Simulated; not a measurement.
# Molecular dynamics of BH3O

Input file:

```yaml
crystal:
  periodic: [false, false, false]
  atoms:
    - { symbol: B, position_ang: [-0.26799, 0.093569, 0.214639] }
    - { symbol: H, position_ang: [0.829574, -0.377976, 1.27075] }
    - { symbol: O, position_ang: [1.306527, -0.026054, 0.390249] }
    - { symbol: H, position_ang: [1.798307, -0.671808, -0.172264] }
    - { symbol: H, position_ang: [-0.479517, 0.03037, -0.976575] }
basis:
  gaussian: { orbitals: def2-mTZVP }
hamiltonian:
  xc: r2scan
  dispersion: d4
md:
  timestep: 0.5
  n_steps: 200
  ensemble: nve
  temperature: 100.0
  initial_velocities: maxwell_boltzmann
  seed: 10676
```

Command:

```bash
$ dft run input.yaml --threads 1 --pin off --max-ram 2048MiB --backend cpu --events-out ev --progress --plain --runs-dir out
```

It starts at the highest image of a converged band. Of that band: The profile has 2 maxima (images 2, 7) with wells between them (image 3): this band takes more than one step, which may be the mechanism or a detour left from its start path. Neighbouring images differ by up to 2.2 eV, so the band resolves the path poorly. A vibrational analysis at the climbing image gives one clearly imaginary mode, 1187i cm⁻¹: a first-order saddle point.

Output, in part (one step line in 4, the closing report, with atoms numbered from 0):

```
md step     0: t =     0.00 fs  T =   100.0 K  F+E_penalty+E_count = -2767.16318109 eV  E_kin = 0.038778 eV  conserved = -2767.12440309 eV  (26 SCF iters)
md step     4: t =     2.00 fs  T =    61.0 K  F+E_penalty+E_count = -2767.14782346 eV  E_kin = 0.023659 eV  conserved = -2767.12416430 eV  (32 SCF iters)
md step     8: t =     4.00 fs  T =    49.8 K  F+E_penalty+E_count = -2767.14351780 eV  E_kin = 0.019328 eV  conserved = -2767.12418964 eV  (31 SCF iters)
md step    12: t =     6.00 fs  T =    62.5 K  F+E_penalty+E_count = -2767.14854794 eV  E_kin = 0.024240 eV  conserved = -2767.12430745 eV  (31 SCF iters)
md step    16: t =     8.00 fs  T =    54.2 K  F+E_penalty+E_count = -2767.14512393 eV  E_kin = 0.021003 eV  conserved = -2767.12412117 eV  (27 SCF iters)
md step    20: t =    10.00 fs  T =   103.0 K  F+E_penalty+E_count = -2767.16413737 eV  E_kin = 0.039940 eV  conserved = -2767.12419731 eV  (31 SCF iters)
md step    24: t =    12.00 fs  T =   183.5 K  F+E_penalty+E_count = -2767.19538837 eV  E_kin = 0.071144 eV  conserved = -2767.12424397 eV  (31 SCF iters)
md step    28: t =    14.00 fs  T =   280.0 K  F+E_penalty+E_count = -2767.23275225 eV  E_kin = 0.108574 eV  conserved = -2767.12417788 eV  (31 SCF iters)
md step    32: t =    16.00 fs  T =   413.8 K  F+E_penalty+E_count = -2767.28484530 eV  E_kin = 0.160452 eV  conserved = -2767.12439325 eV  (30 SCF iters)
md step    36: t =    18.00 fs  T =   508.6 K  F+E_penalty+E_count = -2767.32158090 eV  E_kin = 0.197230 eV  conserved = -2767.12435103 eV  (30 SCF iters)
md step    40: t =    20.00 fs  T =   581.7 K  F+E_penalty+E_count = -2767.34996949 eV  E_kin = 0.225566 eV  conserved = -2767.12440307 eV  (30 SCF iters)
md step    44: t =    22.00 fs  T =   614.2 K  F+E_penalty+E_count = -2767.36260842 eV  E_kin = 0.238169 eV  conserved = -2767.12443951 eV  (30 SCF iters)
md step    48: t =    24.00 fs  T =   587.8 K  F+E_penalty+E_count = -2767.35220353 eV  E_kin = 0.227923 eV  conserved = -2767.12428014 eV  (30 SCF iters)
md step    52: t =    26.00 fs  T =   539.9 K  F+E_penalty+E_count = -2767.33371010 eV  E_kin = 0.209352 eV  conserved = -2767.12435792 eV  (26 SCF iters)
md step    56: t =    28.00 fs  T =   482.4 K  F+E_penalty+E_count = -2767.31134879 eV  E_kin = 0.187063 eV  conserved = -2767.12428542 eV  (30 SCF iters)
md step    60: t =    30.00 fs  T =   435.8 K  F+E_penalty+E_count = -2767.29347228 eV  E_kin = 0.168981 eV  conserved = -2767.12449171 eV  (30 SCF iters)
md step    64: t =    32.00 fs  T =   328.8 K  F+E_penalty+E_count = -2767.25159273 eV  E_kin = 0.127495 eV  conserved = -2767.12409755 eV  (30 SCF iters)
md step    68: t =    34.00 fs  T =   289.7 K  F+E_penalty+E_count = -2767.23680267 eV  E_kin = 0.112350 eV  conserved = -2767.12445243 eV  (30 SCF iters)
md step    72: t =    36.00 fs  T =   237.5 K  F+E_penalty+E_count = -2767.21607462 eV  E_kin = 0.092090 eV  conserved = -2767.12398426 eV  (29 SCF iters)
md step    76: t =    38.00 fs  T =   311.1 K  F+E_penalty+E_count = -2767.24505652 eV  E_kin = 0.120628 eV  conserved = -2767.12442893 eV  (30 SCF iters)
md step    80: t =    40.00 fs  T =   369.8 K  F+E_penalty+E_count = -2767.26756182 eV  E_kin = 0.143396 eV  conserved = -2767.12416568 eV  (30 SCF iters)
md step    84: t =    42.00 fs  T =   485.0 K  F+E_penalty+E_count = -2767.31257046 eV  E_kin = 0.188067 eV  conserved = -2767.12450308 eV  (30 SCF iters)
md step    88: t =    44.00 fs  T =   520.8 K  F+E_penalty+E_count = -2767.32625434 eV  E_kin = 0.201942 eV  conserved = -2767.12431274 eV  (30 SCF iters)
md step    92: t =    46.00 fs  T =   541.0 K  F+E_penalty+E_count = -2767.33404844 eV  E_kin = 0.209798 eV  conserved = -2767.12425065 eV  (30 SCF iters)
md step    96: t =    48.00 fs  T =   594.2 K  F+E_penalty+E_count = -2767.35483538 eV  E_kin = 0.230425 eV  conserved = -2767.12441084 eV  (30 SCF iters)
md step   100: t =    50.00 fs  T =   608.5 K  F+E_penalty+E_count = -2767.36022270 eV  E_kin = 0.235980 eV  conserved = -2767.12424299 eV  (30 SCF iters)
md step   104: t =    52.00 fs  T =   613.4 K  F+E_penalty+E_count = -2767.36245028 eV  E_kin = 0.237872 eV  conserved = -2767.12457808 eV  (30 SCF iters)
md step   108: t =    54.00 fs  T =   508.9 K  F+E_penalty+E_count = -2767.32145378 eV  E_kin = 0.197353 eV  conserved = -2767.12410054 eV  (30 SCF iters)
md step   112: t =    56.00 fs  T =   468.6 K  F+E_penalty+E_count = -2767.30622600 eV  E_kin = 0.181702 eV  conserved = -2767.12452410 eV  (30 SCF iters)
md step   116: t =    58.00 fs  T =   343.5 K  F+E_penalty+E_count = -2767.25744557 eV  E_kin = 0.133212 eV  conserved = -2767.12423371 eV  (30 SCF iters)
md step   120: t =    60.00 fs  T =   228.9 K  F+E_penalty+E_count = -2767.21294368 eV  E_kin = 0.088746 eV  conserved = -2767.12419805 eV  (31 SCF iters)
md step   124: t =    62.00 fs  T =   163.0 K  F+E_penalty+E_count = -2767.18756619 eV  E_kin = 0.063215 eV  conserved = -2767.12435113 eV  (27 SCF iters)
md step   128: t =    64.00 fs  T =    90.0 K  F+E_penalty+E_count = -2767.15896103 eV  E_kin = 0.034905 eV  conserved = -2767.12405628 eV  (32 SCF iters)
md step   132: t =    66.00 fs  T =   108.5 K  F+E_penalty+E_count = -2767.16650443 eV  E_kin = 0.042090 eV  conserved = -2767.12441442 eV  (32 SCF iters)
md step   136: t =    68.00 fs  T =    98.4 K  F+E_penalty+E_count = -2767.16228893 eV  E_kin = 0.038175 eV  conserved = -2767.12411385 eV  (32 SCF iters)
md step   140: t =    70.00 fs  T =   167.0 K  F+E_penalty+E_count = -2767.18905428 eV  E_kin = 0.064759 eV  conserved = -2767.12429569 eV  (32 SCF iters)
md step   144: t =    72.00 fs  T =   233.8 K  F+E_penalty+E_count = -2767.21507439 eV  E_kin = 0.090650 eV  conserved = -2767.12442400 eV  (32 SCF iters)
md step   148: t =    74.00 fs  T =   261.9 K  F+E_penalty+E_count = -2767.22562057 eV  E_kin = 0.101574 eV  conserved = -2767.12404650 eV  (30 SCF iters)
md step   152: t =    76.00 fs  T =   388.0 K  F+E_penalty+E_count = -2767.27495270 eV  E_kin = 0.150467 eV  conserved = -2767.12448562 eV  (30 SCF iters)
md step   156: t =    78.00 fs  T =   460.2 K  F+E_penalty+E_count = -2767.30264372 eV  E_kin = 0.178469 eV  conserved = -2767.12417494 eV  (30 SCF iters)
md step   160: t =    80.00 fs  T =   545.7 K  F+E_penalty+E_count = -2767.33622043 eV  E_kin = 0.211613 eV  conserved = -2767.12460788 eV  (30 SCF iters)
md step   164: t =    82.00 fs  T =   514.2 K  F+E_penalty+E_count = -2767.32358575 eV  E_kin = 0.199397 eV  conserved = -2767.12418893 eV  (30 SCF iters)
md step   168: t =    84.00 fs  T =   527.7 K  F+E_penalty+E_count = -2767.32911603 eV  E_kin = 0.204634 eV  conserved = -2767.12448242 eV  (30 SCF iters)
md step   172: t =    86.00 fs  T =   492.2 K  F+E_penalty+E_count = -2767.31519197 eV  E_kin = 0.190871 eV  conserved = -2767.12432056 eV  (30 SCF iters)
md step   176: t =    88.00 fs  T =   462.7 K  F+E_penalty+E_count = -2767.30369288 eV  E_kin = 0.179418 eV  conserved = -2767.12427524 eV  (30 SCF iters)
md step   180: t =    90.00 fs  T =   465.1 K  F+E_penalty+E_count = -2767.30482924 eV  E_kin = 0.180342 eV  conserved = -2767.12448732 eV  (30 SCF iters)
md step   184: t =    92.00 fs  T =   412.4 K  F+E_penalty+E_count = -2767.28405958 eV  E_kin = 0.159926 eV  conserved = -2767.12413402 eV  (30 SCF iters)
md step   188: t =    94.00 fs  T =   401.4 K  F+E_penalty+E_count = -2767.28010881 eV  E_kin = 0.155653 eV  conserved = -2767.12445601 eV  (30 SCF iters)
md step   192: t =    96.00 fs  T =   370.8 K  F+E_penalty+E_count = -2767.26778370 eV  E_kin = 0.143776 eV  conserved = -2767.12400760 eV  (30 SCF iters)
md step   196: t =    98.00 fs  T =   462.9 K  F+E_penalty+E_count = -2767.30404064 eV  E_kin = 0.179519 eV  conserved = -2767.12452212 eV  (27 SCF iters)
md step   200: t =   100.00 fs  T =   483.2 K  F+E_penalty+E_count = -2767.31167201 eV  E_kin = 0.187388 eV  conserved = -2767.12428366 eV  (27 SCF iters)
Total energy: -2767.31168199 eV, -101.6968285620 hartree
Atom 0 at    -0.405263     0.147051     0.184026 Å, force     0.589816     0.009139     0.023870 eV/Å
Atom 1 at     1.732094    -0.085033     1.313273 Å, force    -0.676991    -0.052313    -0.819306 eV/Å
Atom 2 at     1.318149    -0.100170     0.416364 Å, force    -0.110021     0.206363     1.025482 eV/Å
Atom 3 at     1.970370    -0.405004    -0.229293 Å, force     0.281922    -0.083271    -0.351579 eV/Å
Atom 4 at    -0.266420     0.073437    -1.048272 Å, force    -0.084725    -0.079917     0.121532 eV/Å
Dipole moment:     1.120696    -0.236219    -0.118925 e Å
```

The run went to its last step. The conserved energy stayed within 0.084 meV per atom of its start (net change 0.024 meV per atom), so the integration is sound. The kinetic energy rose, since the run started high on the potential surface and went downhill. A run of 0.1 ps of so small a system gives no equilibrium averages. The orbitals stay closed-shell, which can raise the energy where a bond breaks towards radicals; this wasn't checked here.

Between its relaxed ends the band would form H2–O3 and break B1–H2. These pairs go: H2–O3 1.06 → 0.99 Å, B1–H2 1.59 → 2.43 Å. In the last frame they stand as after the step (other bonds may differ from the relaxed reactants and products). It ends as one piece, BH3O. Pairs count as bonded within 1.25 times the sum of covalent radii (0.12 Å more for H–H).

Last frame:

```xyz
5
Properties=species:S:1:pos:R:3
B -0.405 0.147 0.184
H 1.732 -0.085 1.313
O 1.318 -0.100 0.416
H 1.970 -0.405 -0.229
H -0.266 0.073 -1.048
```

Time of the run: 4.3 min on 1 thread of Arm Neoverse V1 (shared host), peak memory 0.095 GiB.
